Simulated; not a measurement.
A nudged elastic band was laid between two geometries of H2O + H5NSi (10 atoms, charge 0, multiplicity 1).

Method: RKS PBE-D4/6-31G*.

| Item | Value |
| --- | --- |
| movable images | 5 |
| climbing image | yes |
| spring | 5.0 eV/Å² |
| optimiser | quadratic models (default) |
| start path | through a guess of the saddle point |
| force threshold | 0.05 eV/Å |
| iteration limit | 60 |
| end points | relaxed |

Image 0:

```xyz
10
Properties=species:S:1:pos:R:3
Si 0.362 -0.073 -0.146
H 0.517 0.018 1.340
H 1.734 -0.304 -0.729
H -0.188 1.186 -0.725
N -0.809 -1.364 -0.476
H -0.539 -2.298 -0.157
H -1.110 -1.431 -1.452
O -2.774 0.145 1.009
H -2.278 -0.537 0.485
H -2.561 -0.102 1.930
```

Image 6:

```xyz
10
Properties=species:S:1:pos:R:3
Si -0.331 0.156 -0.662
H -1.303 -1.224 3.092
H 1.062 0.528 -0.254
H -0.645 0.692 -2.033
N -0.658 -1.540 -0.809
H -0.324 -2.217 -0.124
H -0.761 -1.954 -1.734
O -1.245 0.861 0.561
H -2.194 0.638 0.490
H -1.247 -0.700 2.553
```

(1) Which bonds break or form, and what moves?

(2) What energy profile does the band end with?

(3) What is the geometry of the highest image?

## Answers

(1) Bonds broken: Si1–H2, O8–H10. Bonds formed: Si1–O8, H2–H10. H2O + H5NSi becomes H2 + H5NOSi.

(2) It converged. The highest image is number 2 of 0 to 6, 134.8 kJ/mol above the first end and 199.9 kJ/mol above the last; the last end lies 65.1 kJ/mol below the first. Beside the main top the profile has a ripple of under 15 meV (maxima at images 2, 4), which may be a very shallow well or noise. Neighbouring images differ by up to 2.1 eV, so the band resolves the path poorly. A vibrational analysis at the climbing image gives one clearly imaginary mode, 1282i cm⁻¹: a first-order saddle point. The orbitals stay closed-shell, which can raise the energy where a bond breaks towards radicals; this wasn't checked here.

```csv
image,path coordinate (Å),energy (kJ/mol),Si1–H2 (Å),O8–H10 (Å),Si1–O8 (Å)
0,0.00,0.0,1.50,0.98,3.35
1,2.56,7.1,1.52,0.98,3.25
2,5.11,134.8,1.80,1.24,1.94
3,7.97,-64.4,4.21,2.50,1.68
4,10.83,-63.7,4.00,2.58,1.68
5,13.69,-64.6,4.71,2.47,1.68
6,16.55,-65.1,4.12,2.53,1.68
```

(3) 
```xyz
10
Properties=species:S:1:pos:R:3
Si -0.317 -0.091 -0.067
H -0.003 0.477 1.613
H 1.160 -0.409 -0.043
H -0.498 1.239 -0.726
N -0.823 -1.578 -0.833
H -1.760 -1.710 -1.213
H -0.125 -2.115 -1.345
O -1.995 0.001 0.902
H -2.242 -0.911 1.175
H -1.043 0.338 1.617
```

Run time: 5.8 min on 1 thread of Arm Neoverse V1, with other jobs on the host, peak memory 0.12 GiB.
